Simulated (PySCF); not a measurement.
The vertical singlet excitations below were computed for one of the candidates. Method used: PySCF, TDDFT wB97X-D/def2-SVPD, vertical, gas phase, core orbitals frozen in the response. Geometries: PBE0-D3(BJ)/def2-SVP, one conformer each.

| state | E (eV) | f |
| --- | --- | --- |
| S1 | 7.38 | 0.444 |
| S2 | 7.55 | 0.036 |
| S3 | 7.97 | 0.0019 |
| S4 | 8.09 | 0.0002 |
| S5 | 8.42 | 0.030 |
| S6 | 8.63 | 0.0029 |
| S7 | 8.84 | 0.0010 |
| S8 | 9.17 | 0.0058 |
| S9 | 9.30 | 0.018 |
| S10 | 9.32 | 0.0086 |

Task: Which candidate is it?
A. `O=c1occo1`
B. `C/C=C(/C)CC`
C. `C=CCC(C)C`

Result: C. Its S1, at 7.38 eV, is the highest among the candidates; the nearest of the others has S1 at 6.84 eV. S1 is HOMO→LUMO (94%). Löwdin shares by element: HOMO carbon 83% or more (atoms not listed hold the other 17%); LUMO carbon 71% or more, hydrogen 6% or more (atoms not listed hold the other 23%). At the same level the other candidates give, for their lowest levels:
- `O=c1occo1`: 6.84 eV (f 0.141); 6.94 eV (f 0.025); 7.25 eV (f 0.000); 7.27 eV (f 0.174); 7.54 eV (f 0.012); T1 4.34 eV; HOMO -9.38, LUMO 1.58 eV
- `C/C=C(/C)CC`: 6.72 eV (f 0.039); 7.04 eV (f 0.423); 7.54 eV (f 0.022); 7.75 eV (f 0.021); 7.97 eV (f 0.007); T1 4.32 eV; HOMO -8.42, LUMO 2.28 eV

Conformer computed: `[CH2:1]=[CH:2][CH2:3][CH:4]([CH3:5])[CH3:6]`: C1–C2–C3–C4 -122°, C2–C3–C4–C5 62°.
Triplets come from the Tamm–Dancoff approximation.

Run times: 3 timed runs behind this (TDDFT wB97X-D/def2-SVPD; inputs of 8 to 18 atoms) took 26 to 74 s of wall time each, on one thread of Arm Neoverse V1 (where recorded). Some hosts were shared, so the times are rough.
